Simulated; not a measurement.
## Structure optimisation: protactinium, body-centred tetragonal

Method: DFT, PBEsol, plane waves (420 eV) with PAW, scalar-relativistic. The PAW files were generated under PBE, with cores re-solved for the functional.

k-point mesh 13×13×11, Fermi-Dirac smearing 0.1 eV, no spin polarisation. The volume is held at 100.0 % of the element's usual volume; shape and atoms relax.

Starting structure:

```yaml
crystal:
  lattice:
    - [-1.9624552314, 1.9624552314, 1.6189630673]
    - [1.9624552314, -1.9624552314, 1.6189630673]
    - [1.9624552314, 1.9624552314, -1.6189630673]
  atoms:
    - { symbol: Pa, position: [0.0, 0.0, 0.0] }
hamiltonian:
  xc: pbesol
  pseudopotentials:
    kind: paw
    paw:
      Pa: "pseudopotentials/Pa.paw"
basis:
  ecutwfc: 420
  fft_grid_basis: typed
kpoints:
  mp_grid: { grid: [13, 13, 11], shift: [0, 0, 0] }
magnetization:
  spin_polarized: false
scf:
  occupations: { method: fermi_dirac, width: 0.1 }
relax:
  max_steps: 60
  f_tol: 0.01
  cell: { fix: [volume] }
```

Problem. What cell and pressure does it end with?

Solution. C2/m (spin ignored) with a = 3.946 Å, c = 3.203 Å (c/a = 0.812), at -5.7 GPa.

Problem. How much energy does the relaxation gain?

Solution. 2.4 meV per atom.

Path of the relaxation (the plane waves are chosen anew near the end, which can shift the energy a little):

```tsv
step	E − E(final) (meV/atom)	V (Å³/atom)	P (GPa)	max force (eV/Å)
0	2.43	24.940	-5.76	0.000
1	1.53	24.940	-5.67	0.000
2	-0.01	24.940	-5.72	0.000
3	0.00	24.940	-5.73	0.000
```

The k-point mesh keeps fewer symmetry operations than the starting structure has, so the cell can leave it.

Timing: the PBEsol relaxation behind this took 6.2 s (wall time) on 4 threads (processor not recorded). The program was a development build.
